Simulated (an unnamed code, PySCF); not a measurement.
System: AlF3, charge 0, multiplicity 3. 
Geometry from a B3LYP-D3(BJ)/def2-TZVP (unnamed code) optimisation:
```xyz
4

Al     0.2319     0.2139     0.5373
F     -1.3969    -0.3645    -0.0091
F     -0.3305     0.9820    -1.0054
F      1.3925    -0.9265     0.2384
```
Charge 0, spin multiplicity 3.

Dipole moments at this geometry, in debye (magnitudes). The program doubts the CCSD(T) state (other_roots).

```
level                    program  dipole (D)
-----------------------  -------  ----------
BLYP/def2-TZVPD          unnamed        1.61
revPBE/def2-TZVPD        unnamed        1.52
BP86/def2-TZVPD            PySCF        1.54
B97M-V/def2-TZVPD        unnamed        1.69
M06-2X/def2-TZVPD          PySCF        1.81
MN15/def2-TZVPD            PySCF        1.81
CAM-B3LYP/def2-TZVPD       PySCF        1.74
wB97M-V/def2-TZVPD       unnamed        1.77
CCSD(T)/aug-cc-pV(D+d)Z  unnamed        1.66
```
